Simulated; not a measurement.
**One shape, several levels: doublet [C6H10]+**

We compute a comparison of 6 runs (UHF/3-21G, U-revPBE/6-31G*, UBHLYP/6-31G*, RPA@PBE/6-31G*, RPA@PBE0/6-31G*, UCCSD/6-31G*) of doublet [C6H10]+. 

The results are computed with an electronic-structure code.

25 further runs of the same task are left out: 2 that didn't finish, 23 set aside as unsound or not needed. Runs told in other sessions of the task aren't counted.

## (1) The system as given

[C6H10]+: 16 atoms, total charge +1, spin state doublet. As SMILES of the parent species, `C#CC(C)(C)C`. The coordinates come from a PBE0-D4/def2-TZVP relaxation. That shape belongs to the parent species and isn't relaxed for this state.

Bond lengths: C1–C2 1.201 Å, C2–C3 1.463 Å, C3–C4 1.532 Å, C3–C5 1.532 Å, C3–C6 1.532 Å, C1–H7 1.064 Å, C4–H8 1.093 Å, C4–H9 1.092 Å, C4–H10 1.092 Å, C5–H11 1.092 Å, C5–H12 1.093 Å, C5–H13 1.092 Å, C6–H14 1.092 Å, C6–H15 1.093 Å, C6–H16 1.092 Å. Some angles: C1–C2–C3 180.0°, C2–C3–C4 109.1°, C2–C3–C5 109.2°, C2–C3–C6 109.2°, C4–C3–C5 109.8°, C4–C3–C6 109.8°, C5–C3–C6 109.8°, C2–C1–H7 180.0°, C3–C4–H8 109.8°, C3–C4–H9 110.9°.

## (2) The energy at UHF/3-21G (run 1)

job.yaml reads:

```yaml
crystal:
  periodic: [false, false, false]
  atoms:
    - {symbol: C, position_ang: [0.396240, 1.604510, -2.037340]}
    - {symbol: C, position_ang: [0.214510, 0.869470, -1.104970]}
    - {symbol: C, position_ang: [-0.006300, -0.025180, 0.031540]}
    - {symbol: C, position_ang: [0.665170, 0.566760, 1.274710]}
    - {symbol: C, position_ang: [0.600540, -1.396310, -0.282170]}
    - {symbol: C, position_ang: [-1.512090, -0.168100, 0.274130]}
    - {symbol: H, position_ang: [0.557260, 2.255720, -2.863270]}
    - {symbol: H, position_ang: [0.506810, -0.093780, 2.131360]}
    - {symbol: H, position_ang: [0.248720, 1.547370, 1.512350]}
    - {symbol: H, position_ang: [1.739640, 0.680710, 1.119720]}
    - {symbol: H, position_ang: [0.137440, -1.833360, -1.168750]}
    - {symbol: H, position_ang: [0.441530, -2.073540, 0.561230]}
    - {symbol: H, position_ang: [1.673960, -1.314840, -0.462780]}
    - {symbol: H, position_ang: [-2.009940, -0.584870, -0.603340]}
    - {symbol: H, position_ang: [-1.689060, -0.834960, 1.122200]}
    - {symbol: H, position_ang: [-1.964410, 0.800390, 0.495360]}
basis:
  gaussian:
    orbitals: 3-21G.json
accuracy: high
total_charge: 1
magnetization:
  spin_polarized: true
  initial_magnetization: 1
hamiltonian:
  xc: hf
output: {orbitals: {seedname: orbitals}}
```

The basis set 3-21G is read from a file made from the Basis Set Exchange's data (not shown).

Command:

```bash
$ dft run job.yaml --threads 1 --pin off --max-ram 3480MiB --events-out events.jsonl --progress --plain --runs-dir runs
```

The program printed:

```text
Warning: RAYON_NUM_THREADS=1 ignored (pool sized by the plan → 1); use --threads N
Functional definition: HF
  name "HF"
  exchange = exact_x
  correlation = 0
1856 factors; integrals over basis functions are off by at most 3.3e-9 eV
mean field evaluation 1: about -6291.2451 eV, gradient 2.6e1 eV
mean field evaluation 2: about -6291.8951 eV, gradient 2.5e1 eV
mean field evaluation 4: about -6295.4635 eV, gradient 3.2e0 eV
mean field evaluation 8: about -6295.5680 eV, gradient 2.7e-1 eV
mean field evaluation 16: about -6295.5715 eV, gradient 1.2e-3 eV
mean field evaluation 32: about -6295.5715 eV, gradient 2.2e-4 eV
mean field evaluation 64: about -6295.5714 eV, gradient 2.3e-2 eV
mean field evaluation 96: about -6295.5713 eV, gradient 2.5e-3 eV
mean field evaluation 128: about -6295.5715 eV, gradient 1.8e-4 eV
mean field evaluation 160: about -6291.2599 eV, gradient 1.4e1 eV
mean field evaluation 192: about -6295.5714 eV, gradient 1.4e-3 eV
mean field evaluation 224: about -6295.5714 eV, gradient 2.3e-4 eV
mean field evaluation 256: about -6295.5716 eV, gradient 3.1e-5 eV
mean field -6295.57159747 eV, -231.3579889153 hartree, gradient 2.8e-8 eV, S^2 0.756471; 2 other end points of the search recorded, 0 dependent functions left out
reference -6295.57159747 eV, -231.3579889153 hartree; 23, 22 occupied and 51, 52 virtual orbitals, 1856 factors
Total energy: -6295.57159747 eV, -231.3579889153 hartree
```

Run time: 12 s. Hardware: 1 thread of Intel Xeon 6975P-C (Granite Rapids), shared host; peak memory 0.35 GiB.

## (3) The energy at U-revPBE/6-31G(d) (spherical functions) (run 2)

input.yaml reads:

```yaml
crystal:
  periodic: [false, false, false]
  atoms:
    - symbol: C
      position_ang: [0.396240, 1.604510, -2.037340]
    - symbol: C
      position_ang: [0.214510, 0.869470, -1.104970]
    - symbol: C
      position_ang: [-0.006300, -0.025180, 0.031540]
    - symbol: C
      position_ang: [0.665170, 0.566760, 1.274710]
    - symbol: C
      position_ang: [0.600540, -1.396310, -0.282170]
    - symbol: C
      position_ang: [-1.512090, -0.168100, 0.274130]
    - symbol: H
      position_ang: [0.557260, 2.255720, -2.863270]
    - symbol: H
      position_ang: [0.506810, -0.093780, 2.131360]
    - symbol: H
      position_ang: [0.248720, 1.547370, 1.512350]
    - symbol: H
      position_ang: [1.739640, 0.680710, 1.119720]
    - symbol: H
      position_ang: [0.137440, -1.833360, -1.168750]
    - symbol: H
      position_ang: [0.441530, -2.073540, 0.561230]
    - symbol: H
      position_ang: [1.673960, -1.314840, -0.462780]
    - symbol: H
      position_ang: [-2.009940, -0.584870, -0.603340]
    - symbol: H
      position_ang: [-1.689060, -0.834960, 1.122200]
    - symbol: H
      position_ang: [-1.964410, 0.800390, 0.495360]
basis:
  gaussian:
    orbitals: 6-31G_st_-spherical.json
magnetization:
  spin_polarized: true
  initial_magnetization: 1
output:
  orbitals: {seedname: orbitals}
total_charge: 1
accuracy: high
hamiltonian:
  xc: {name: revPBE}
```

The basis set 6-31G* is read from a file made from the Basis Set Exchange's data (not shown).

Command:

```bash
$ dft run input.yaml --threads 1 --pin off --max-ram 3480MiB --events-out events.jsonl --progress --plain --runs-dir runs
```

The program printed, shortened:

```text
Warning: RAYON_NUM_THREADS=1 ignored (pool sized by the plan → 1); use --threads N
Functional definition: revPBE
  name "revPBE"
[...]
2638 factors; integrals over basis functions are off by at most 3.3e-9 eV
[...]
mean field -6371.96043907 eV, -234.1652270658 hartree, gradient 3.8e-8 eV, S^2 0.751762; 12 other end points of the search recorded, 0 dependent functions left out
reference -6371.96044247 eV, -234.1652271907 hartree; 23, 22 occupied and 81, 82 virtual orbitals, 2638 factors
Total energy: -6371.96044247 eV, -234.1652271907 hartree
```

Run time: 1.8 min. Hardware: 1 thread of Intel Xeon 6975P-C (Granite Rapids), shared host; peak memory 0.48 GiB.

Runs 3 to 5 aren't shown in full; the table further down has their settings and results.

## (4) The energy at UCCSD/6-31G(d) (spherical functions) (run 6)

run.yaml reads:

```yaml
crystal:
  periodic: [false, false, false]
  atoms:
    - symbol: C
      position_ang: [0.396240, 1.604510, -2.037340]
    - symbol: C
      position_ang: [0.214510, 0.869470, -1.104970]
    - symbol: C
      position_ang: [-0.006300, -0.025180, 0.031540]
    - symbol: C
      position_ang: [0.665170, 0.566760, 1.274710]
    - symbol: C
      position_ang: [0.600540, -1.396310, -0.282170]
    - symbol: C
      position_ang: [-1.512090, -0.168100, 0.274130]
    - symbol: H
      position_ang: [0.557260, 2.255720, -2.863270]
    - symbol: H
      position_ang: [0.506810, -0.093780, 2.131360]
    - symbol: H
      position_ang: [0.248720, 1.547370, 1.512350]
    - symbol: H
      position_ang: [1.739640, 0.680710, 1.119720]
    - symbol: H
      position_ang: [0.137440, -1.833360, -1.168750]
    - symbol: H
      position_ang: [0.441530, -2.073540, 0.561230]
    - symbol: H
      position_ang: [1.673960, -1.314840, -0.462780]
    - symbol: H
      position_ang: [-2.009940, -0.584870, -0.603340]
    - symbol: H
      position_ang: [-1.689060, -0.834960, 1.122200]
    - symbol: H
      position_ang: [-1.964410, 0.800390, 0.495360]
basis:
  gaussian: {orbitals: 6-31G_st_-spherical.json}
scf: {omitted_lower_state_checks: [cluster_reference, increment]}
accuracy: high
correlation: {method: ccsd, frozen_orbitals: {C: 1, H: 0}}
magnetization: {spin_polarized: true, initial_magnetization: 1}
total_charge: 1
```

The basis set 6-31G* is read from a file made from the Basis Set Exchange's data (not shown).

Command:

```bash
$ dft run run.yaml --threads 1 --pin off --max-ram 3480MiB --events-out events.jsonl --progress --plain --runs-dir runs
```

The program printed, shortened:

```text
Warning: RAYON_NUM_THREADS=1 ignored (pool sized by the plan → 1); use --threads N
[... 2 set-up lines as earlier in the session ...]
[...]
2638 factors; integrals over basis functions are off by at most 3.3e-9 eV
[...]
mean field -6330.71555648 eV, -232.6495055875 hartree, gradient 5.6e-8 eV, S^2 0.755876; 5 other end points of the search recorded, 0 dependent functions left out
6 core orbitals not correlated: weight in the atoms' cores, before any rotation towards them, 1.000 or more for the frozen orbitals, at most 0.000 for the correlated occupied ones
reference -6330.71555648 eV, -232.6495055875 hartree; 17, 16 occupied and 81, 82 virtual orbitals, 2638 factors
second order -19.64071438 eV of doubles, -0.00000000 eV of singles
cycle   1  -20.77674571 eV  change    -1.1e0 eV  update   1.1e-1
[...]
cycle  38  -21.56808805 eV  change    1.1e-9 eV  update   2.0e-9
Total energy: -6352.28364453 eV, -233.4421182040 hartree
Checks for a lower state left out: cluster_reference, increment
```

Run time: 3.2 min. Hardware: 1 thread of Intel Xeon 6975P-C (Granite Rapids), shared host; peak memory 2.1 GiB.

## (5) The series

| run | level | frozen core orbitals | energy (Eh) | ⟨S²⟩ | wall time |
| --- | --- | --- | --- | --- | --- |
| 1 | UHF/3-21G | – | -231.357989 | 0.756 | 12 s |
| 2 | U-revPBE/6-31G* (spherical functions) | – | -234.165227 | 0.752 | 1.8 min |
| 3 | UBHLYP/6-31G* (spherical functions) | – | -234.082293 | 0.753 | 80 s |
| 4 | RPA@PBE/6-31G* (spherical functions) | 6 | -233.819307 | 0.752 | 2 min |
| 5 | RPA@PBE0/6-31G* (spherical functions) | 6 | -233.718660 | 0.753 | 2.8 min |
| 6 | UCCSD/6-31G* (spherical functions) | 6 | -233.442118 | 0.756 | 3.2 min |

## (6) What came out

| quantity | value |
| --- | --- |
| run 6: total energy | -233.44212 Eh |
| run 6: correlation energy (6 core orbitals frozen) | -792.6 mEh |
| run 6: ⟨S²⟩ of the reference determinant | 0.756 |
| run 6: T1 diagnostic | 0.023 |

In words: Totals of different functionals can't be ranked against each other. All runs together took 11 min, the longest 3.2 min.
